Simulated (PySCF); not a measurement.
A mixed set of molecules.

All values: B3LYP/def2-SVPD (PySCF) at GFN2-xTB geometries, gas phase, one conformer each. Core orbitals are frozen in the response; Δα² is half the sum of the squared differences of the principal polarisabilities.

Task: Rank by polarisability anisotropy Δα, highest first.
A. `Cl[C@]1(C=CC1)C`
B. `C=C(F)F` (1,1-difluoroethene)
C. `[F:1][CH2:2][CH:3]=[C:4]=[CH:5][SiH:6]([Cl:7])[Cl:8]` with F1–C2–C3–C4 2°, C4–C5–Si6–Cl7 -15°
D. `[Cl:1][C:2]1=[CH:3][CH2:4][CH2:5][CH2:6]1` with C2–C3–C4–C5 11°, C3–C4–C5–C6 -18°, C4–C5–C6–C2 17°, Cl1–C2–C6–C5 170° (1-chloro-1-cyclopentene)

Result: C (9.11 Å³), D (4.63 Å³), A (2.22 Å³), B (1.97 Å³).

Task: Rank by HOMO–LUMO gap, highest first.
A. `C=C(F)F`
B. `CC(C)S`
C. `C[C@]1(Cl)C=CC1`
D. `C(CF)=C=C[SiH](Cl)Cl`

Result: A (7.73 eV), C (6.88 eV), B (6.58 eV), D (6.38 eV).

All values together:

```
            SMILES     formula  μ (D)  HOMO (eV)  LUMO (eV)  α (Å³)  Δα (Å³)  electrons  α per electron (Å³)
            CC(C)S       C3H8S   1.78      -6.52       0.06    8.99     1.95         42                0.214
FCC=C=C[SiH](Cl)Cl  C4H5Cl2FSi   2.18      -7.45      -1.07   15.54     9.11         86                0.181
        ClC1=CCCC1      C5H7Cl   1.91      -6.68      -0.02   10.57     4.63         54                0.196
           C=C(F)F      C2H2F2   1.46      -7.75      -0.02    4.11     1.97         32                0.128
   C[C@]1(Cl)C=CC1      C5H7Cl   2.26      -7.40      -0.51   10.54     2.22         54                0.195
```

Conformers: `[CH3:1][CH:2]([CH3:3])[SH:4]` with C1–C2–S4–H -62°; `[F:1][CH2:2][CH:3]=[C:4]=[CH:5][SiH:6]([Cl:7])[Cl:8]` with F1–C2–C3–C4 2°, C4–C5–Si6–Cl7 -15°; `[Cl:1][C:2]1=[CH:3][CH2:4][CH2:5][CH2:6]1` with C2–C3–C4–C5 11°, C3–C4–C5–C6 -18°, C4–C5–C6–C2 17°, Cl1–C2–C6–C5 170°.

Timing: 5 timed runs behind this (TDDFT B3LYP/def2-SVPD; inputs of 6 to 13 atoms) took 3.4 to 54 s of wall time each (median 22 s), on one thread of Arm Neoverse V1 (where recorded). Some hosts were shared, so the times are rough.
